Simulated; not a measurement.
in.yaml

```yaml
crystal:
  periodic: [false, false, false]
  atoms:
    - {symbol: O, position_ang: [-0.086633, -0.025981, 0.000000]}
    - {symbol: H, position_ang: [-0.218568, 0.464363, 0.000000]}
    - {symbol: H, position_ang: [0.528297, -0.025981, 0.000000]}
    - {symbol: H, position_ang: [1.065435, -0.025981, 0.000000]}
basis:
  gaussian: {orbitals: 6-31G}
magnetization: {spin_polarized: false, initial_magnetization: 1}
correlation: {active_space: {window: {electrons: 3, orbitals: 2}, fixed_orbitals: true}}
accuracy: high
```

```sh
$ dft run in.yaml --threads 1 --pin off --events-out ev --progress --plain --max-ram 2393MiB
```

Problem. How does this run end?

Solution. Converged. The input was made wrong on purpose (coordinates in the wrong unit), so the run isn't a sound calculation of what was asked.
```
273 factors; integrals over basis functions are off by at most 7.0e-9 eV
mean field evaluation 1: about -2041.5832 eV, gradient 4.0e1 eV
mean field evaluation 2: about -2041.6185 eV, gradient 3.9e1 eV
mean field evaluation 4: about -2044.4142 eV, gradient 2.1e0 eV
mean field evaluation 8: about -2044.4285 eV, gradient 3.9e-4 eV
mean field evaluation 16: about -2044.4285 eV, gradient 1.1e-8 eV
mean field -2044.42845370 eV, -75.1313599100 hartree, gradient 1.1e-8 eV, S^2 0.750000; 0 other end points of the search recorded, 0 dependent functions left out
reference -2044.42845370 eV, -75.1313599100 hartree; 6, 5 occupied and 9, 10 virtual orbitals, 273 factors
state -2044.42845370 eV, -75.1313599100 hartree
Total energy: -2044.42845370 eV, -75.1313599100 hartree
```

Timing: the run behind this (4 atoms in its input) took 0.09 s of wall time on one thread of Arm Neoverse V1. The host was shared with other jobs. The program was a development build.
